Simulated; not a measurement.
A nudged elastic band was laid between two geometries of AlH6N (8 atoms, charge 0, multiplicity 1).

Method: RKS PBE-D4/def2-mTZVP.

| Quantity | Value |
| --- | --- |
| movable images | 7 |
| climbing image | yes |
| spring | 5.0 eV/Å² |
| optimiser | quadratic models (default) |
| start path | through a guess of the saddle point |
| force threshold | 0.05 eV/Å |
| iteration limit | 60 |
| end points | relaxed |

First end point:

```xyz
8
Properties=species:S:1:pos:R:3
Al 0.020 -0.037 0.161
H 0.175 0.806 1.530
H 1.308 -0.133 -0.809
H -1.441 -0.087 -0.526
N 0.070 -1.962 0.958
H -0.067 -2.675 0.234
H 0.967 -2.159 1.414
H -0.664 -2.099 1.661
```

Last end point:

```xyz
8
Properties=species:S:1:pos:R:3
Al 0.106 -0.710 -0.461
H -0.473 0.565 2.717
H 1.406 0.207 -0.585
H -1.349 -0.318 -0.987
N 0.296 -2.305 0.319
H -0.454 -2.981 0.454
H 1.170 -2.672 0.691
H -0.334 -0.133 2.474
```

(1) What changes between the two ends?

(2) What energy profile does the band end with?

(3) What is the geometry of the highest image?

Results:

(1) Bonds broken: Al1–H2, N5–H8. Bonds formed: H2–H8. AlH6N becomes AlH4N + H2.

(2) The forces met the threshold. The highest image is number 4 of 0 to 8, 1.29 eV above the first end and 0.78 eV above the last; the last end lies 0.51 eV above the first. The profile has 2 maxima (images 1, 4) with wells between them (image 2): this band takes more than one step, which may be the mechanism or a detour left from its start path. Neighbouring images differ by up to 1.3 eV, so the band resolves the path poorly. A vibrational analysis at the climbing image gives one clearly imaginary mode, 1155i cm⁻¹: a first-order saddle point. The orbitals stay closed-shell, which can raise the energy where a bond breaks towards radicals; this wasn't checked here.

```csv
image,path coordinate (Å),energy (eV),Al1–H2 (Å),N5–H8 (Å),H2–H8 (Å)
0,0.00,0.00,1.62,1.03,3.03
1,1.39,0.03,1.62,1.02,2.81
2,2.77,0.00,1.61,1.03,3.03
3,4.15,0.03,1.62,1.02,2.71
4,5.53,1.29,1.84,1.45,1.01
5,6.06,0.83,2.19,2.01,0.79
6,6.59,0.58,2.59,2.50,0.76
7,7.13,0.52,2.98,2.93,0.75
8,7.66,0.51,3.47,3.12,0.75
```

(3) 
```xyz
8
Properties=species:S:1:pos:R:3
Al 0.017 -0.358 -0.063
H -0.251 0.075 1.705
H 1.414 0.297 -0.475
H -1.381 -0.120 -0.797
N 0.170 -2.055 0.814
H -0.572 -2.755 0.790
H 1.069 -2.510 0.979
H -0.098 -0.920 1.669
```

Time of the run: 65 s on 1 thread of AMD EPYC 9R45 96-Core Processor (Zen 5) (shared host), peak memory 0.13 GiB.
